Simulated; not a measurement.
`CC(F)F`. Charge 0, multiplicity 1.

Cartesian coordinates in Å:
```
C -0.528 -0.501 -0.295
C 0.423 0.484 0.310
F 0.980 1.259 -0.661
F 1.443 -0.166 0.934
H 0.006 -1.128 -1.011
H -1.333 0.027 -0.807
H -0.956 -1.130 0.487
H -0.036 1.156 1.043
```

Q: What are the harmonic wavenumbers in cm⁻¹ at PBE0-D4/def2-TZVP (finite differences of forces, unscaled)? (Best estimate.)

A: The calculation gave: 234, 384, 469, 573, 882, 957, 1155, 1159, 1169, 1383, 1385, 1434, 1477, 1477, 3071, 3074, 3160, 3162.

Q: Is this a minimum?

A: Yes, all 18 modes are real.

Q: Give the ideal-gas thermochemistry at 298.15 K and 1 bar (rigid rotor, harmonic oscillator; point group Cs, symmetry number 1).

A: Zero-point energy 159.1 kJ/mol; H(298) − E = 172.9 kJ/mol; entropy 281.1 J/(mol·K), of which translation 161.1, rotation 100.8, vibration 19.2; G(298) − E = 89.0 kJ/mol.

Q: And at 400, 500, 600, 800 and 1000 K?

A: 
```csv
T (K),H − E (kJ/mol),S (J/mol/K),G − E (kJ/mol)
400,180.4,302.7,59.3
500,189.2,322.3,28.0
600,199.3,340.7,-5.1
800,222.5,373.9,-76.7
1000,248.7,403.1,-154.4
```

Wall-clock times of runs on this molecule (8 atoms): PBE0-D4/def2-TZVP relaxation, 15 s; PBE0-D4/def2-TZVP vibrational analysis, 87 s. They ran on 2 threads (processor not recorded). The program was a development build.
